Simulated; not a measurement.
Cl2, closed-shell singlet (the spin of the measured ground state), most abundant isotopes (34.9689 and 34.9689 u). Constants from fifth-degree fits in 1/R to seven points on the lowest solution found; no spin–orbit coupling, no relativity up to Kr; ω_e x_e and α_e move by some per cent with the fit.

Frozen-core correlation. CBS(a, b) extrapolates the correlation energy as X⁻³ and adds the Hartree–Fock energy of set b.

The values were computed with an electronic-structure code (Gaussian orbitals). Values without a source in brackets are computed.

At CCSD(T)/CBS(aug-cc-pV(Q+d)Z, aug-cc-pV(5+d)Z): B₀ = 0.24303 cm⁻¹, fundamental 560 cm⁻¹.

Q: Taking the state as ¹Σ, work out the ideal-gas entropy and heat capacity at 298.15 K and 1 bar (rigid rotor, harmonic oscillator at the fundamental, no nuclear spin).

A: 
Translation: S = R(1.5 ln M + 2.5 ln T − 1.1517) with M = 69.938 u gives 161.83 J/(mol K). Rotation: q = kT/(σhcB₀) = 426.3 with σ = 2 and hc/k = 1.43878 cm K, S = R(ln q + 1) = 58.66. Vibration: u = hcν/kT = 2.703, S = R(u/(eᵘ − 1) − ln(1 − e⁻ᵘ)) = 2.19. Sum S° = 222.7 J/(mol K). C_p = 7R/2 + R u² eᵘ/(eᵘ − 1)² = 33.78 J/(mol K).

The program is a code for electronic structure.
